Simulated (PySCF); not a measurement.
## Level of theory and proton affinities: 2-butanethiol

Structure: `CC[C@H](C)S` (C4H10S). Optimised structure (Å), atoms numbered from 1:
```
C     2.0472    0.0111    0.1596
C     0.6889   -0.6311   -0.0708
C    -0.5059    0.2969    0.1364
C    -1.8263   -0.4506    0.0699
S    -0.4238    1.6239   -1.1321
H     2.8579   -0.7188    0.0160
H     2.1299    0.4067    1.1845
H     2.2206    0.8498   -0.5311
H     0.6329   -1.0549   -1.0895
H     0.5605   -1.4839    0.6183
H    -0.4028    0.7830    1.1216
H    -1.8641   -1.2341    0.8452
H    -2.6819    0.2225    0.2301
H    -1.9528   -0.9282   -0.9137
H    -1.4897    2.3226   -0.6870
```

All levels share the PBE0-D3(BJ)/def2-SVP structures and the PBE0-D3(BJ)/def2-SVP thermal terms; only the single-point energies (PySCF) change. Values are proton affinities (298 K, kJ/mol).

| level | S5 |
| --- | --- |
| B3LYP-D3(BJ)/cc-pVDZ (grid 4, conv 1e-06) | 822 |
| ωB97X-D3(BJ)/def2-TZVP | 826 |

The spread: 4 kJ/mol, from 822 to 826.

Time and hardware: of two timed runs behind this (inputs of 15 atoms), the shorter took 27 s of wall time and the longer 12 min, on one thread of Arm Neoverse V2. The hosts were shared, so the times are rough.
